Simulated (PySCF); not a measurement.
# SiH2F (SMILES F[SiH2]) at UPBE0/STO-3G

What is the vertical ionisation energy of SiH2F at UPBE0/STO-3G? Input form: a Python script.

The results are computed with PySCF 2.14.0.

8 further runs of the same task are left out: 8 set aside as unsound or not needed.

### Step 1. Starting point

The species is SiH2F (4 atoms), meant as a doublet with charge 0. As SMILES, `F[SiH2]`. The coordinates come from a GFN2-xTB relaxation.

Bond lengths: F1–Si2 1.621 Å, Si2–H3 1.448 Å, Si2–H4 1.448 Å. Angles: F1–Si2–H3 104.7°, F1–Si2–H4 104.7°, H3–Si2–H4 120.2°.

### Step 2. The energy at UPBE0/STO-3G

Input file input.xyz:

```xyz
4
FH2Si
F      1.205590     0.647540    -0.425510
Si    -0.122150    -0.264920    -0.246870
H     -1.219930     0.678520    -0.261640
H      0.136490    -1.061140     0.934020
```

Input file input.py:

```python
from pyscf import gto, dft

mol = gto.M(
    atom='input.xyz',
    spin=1,
    basis='sto-3g',
    verbose=3,
    max_memory=1860,
)

ks = dft.UKS(mol)
ks.xc = 'pbe0'
ks.grids.level = 5
ks.conv_tol = 1e-10
ks.kernel()
if not ks.converged:
    ks = ks.newton().run(ks.mo_coeff, ks.mo_occ)

energy = ks.e_tot
print(f'total energy: {energy:.8f} hartree')
```

Command:

```
$ OMP_NUM_THREADS=1 python input.py
```

Log:

```text
converged SCF energy = -385.458546491426  <S^2> = 0.75060067  2S+1 = 2.0006006
total energy: -385.45854649 hartree
```

Run time: 3.3 s. Hardware: 1 thread of Arm Neoverse V2, shared host; peak memory 0.19 GiB.

### Step 3. The singlet cation, same level

Input file input.py:

```python
from pyscf import gto, dft

mol = gto.M(
    atom=[
    ('F', (1.205590, 0.647540, -0.425510)),
    ('Si', (-0.122150, -0.264920, -0.246870)),
    ('H', (-1.219930, 0.678520, -0.261640)),
    ('H', (0.136490, -1.061140, 0.934020)),
],
    charge=1,
    basis='sto-3g',
    verbose=3,
    max_memory=1860,
)

myscf = dft.RKS(mol)
myscf.xc = 'pbe0'
myscf.grids.level = 5
myscf.conv_tol = 1e-10
myscf.kernel()
if not myscf.converged:
    myscf = myscf.newton().run(myscf.mo_coeff, myscf.mo_occ)

energy = myscf.e_tot
print('Final energy', energy)
```

Command:

```
$ OMP_NUM_THREADS=1 python input.py
```

Log:

```text
converged SCF energy = -385.236077798035
Final energy -385.23607779803496
```

Wall time 2 s (1 thread of Arm Neoverse V2, shared host); peak memory 0.18 GiB.

### Step 4. Outcome

Level: UPBE0/STO-3G.

| quantity | value |
| --- | --- |
| doublet SiH2F: total energy | -385.45855 Eh |
| doublet SiH2F: dipole moment | 0.75 D |
| doublet SiH2F: HOMO energy (highest over α and β) | -2.52 eV |
| doublet SiH2F: LUMO energy (lowest over α and β) | 1.68 eV |
| doublet SiH2F: ⟨S²⟩ | 0.751 |
| singlet cation: total energy | -385.23608 Eh |
| singlet cation: HOMO energy | -14.98 eV |
| singlet cation: LUMO energy | -9.44 eV |
| singlet cation: HOMO–LUMO gap | 5.54 eV |
| vertical ionisation energy (to the singlet cation) | 6.054 eV |

What this shows: The vertical ionisation energy comes to 6.05 eV (584 kJ/mol). Only the singlet of the ionised species was computed; a triplet could lie lower. In a minimal basis such a difference can be off by several eV, whatever the method. Mulliken charges (doublet SiH2F) run from -0.22 on F1 to +0.48 on Si2; they depend strongly on the basis. Mulliken charges (singlet cation) run from -0.04 on F1 to +0.96 on Si2.
